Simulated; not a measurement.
in.yaml

```yaml
crystal:
  periodic: [false, false, false]
  atoms:
    - {symbol: Cl, position_ang: [0.000000, -0.840515, 2.118041]}
    - {symbol: Ga, position_ang: [0.000000, 0.691492, 0.592878]}
    - {symbol: Ga, position_ang: [0.000000, -0.296113, -1.683627]}
    - {symbol: H, position_ang: [0.000000, 2.214155, 0.951803]}
basis:
  gaussian: {orbitals: cc-pVDZ}
magnetization: {spin_polarized: false}
correlation: {method: bccd_t, electrons: outside_noble_gas}
scf: {lower_state_search: off}
```

```sh
$ dft run in.yaml --threads 1 --pin off --events-out ev --progress --plain --max-ram 2393MiB
```

Problem. Roughly how long does this take on 1 thread of Arm Neoverse V2, shared host, and how much host memory?

Solution. 1.6 s wall and 0.35 GiB.

```
these checks for a lower state are left out or cut short: stability, starts, cluster_reference, orbital_swaps, neighbouring_geometries, increment
884 factors; integrals over basis functions are off by at most 8.0e-4 eV
mean field evaluation 1: about -117185.9813 eV, gradient 1.5e1 eV
mean field evaluation 2: about -117185.9880 eV, gradient 1.5e1 eV
mean field evaluation 4: about -117187.2159 eV, gradient 1.8e0 eV
mean field evaluation 8: about -117187.2527 eV, gradient 1.2e-3 eV
mean field -117187.25265823 eV, -4306.5521028173 hartree, gradient 2.7e-6 eV, S^2 0.000000; 0 other end points of the search recorded, 0 dependent functions left out
33 core orbitals not correlated: weight in the atoms' cores, before any rotation towards them, 0.984 or more for the frozen orbitals, at most 0.021 for the correlated occupied ones
reference -117187.25265823 eV, -4306.5521028173 hartree; 7, 7 occupied and 37, 37 virtual orbitals, 884 factors
second order -6.27102983 eV of doubles, -0.00000000 eV of singles
cycle   1  -7.00651582 eV  change   -7.4e-1 eV  update   8.3e-2
cycle   2  -7.28822524 eV  change   -2.8e-1 eV  update   3.3e-2
cycle   3  -7.32557111 eV  change   -3.7e-2 eV  update   1.5e-2
cycle   4  -7.32016482 eV  change    5.4e-3 eV  update   6.2e-3
cycle   5  -7.32053591 eV  change   -3.7e-4 eV  update   2.5e-3
cycle   6  -7.32099815 eV  change   -4.6e-4 eV  update   1.3e-3
cycle   7  -7.32107076 eV  change   -7.3e-5 eV  update   5.3e-4
cycle   8  -7.32126909 eV  change   -2.0e-4 eV  update   2.3e-4
cycle   9  -7.32135547 eV  change   -8.6e-5 eV  update   1.0e-4
cycle  10  -7.32131984 eV  change    3.6e-5 eV  update   4.2e-5
cycle  11  -7.32132212 eV  change   -2.3e-6 eV  update   1.6e-5
perturbative correction -0.17454649 eV, -0.0064144653 hartree
Total energy: -117194.74852685 eV, -4306.8275709081 hartree
Checks for a lower state left out: stability, starts, cluster_reference, orbital_swaps, neighbouring_geometries, increment
```
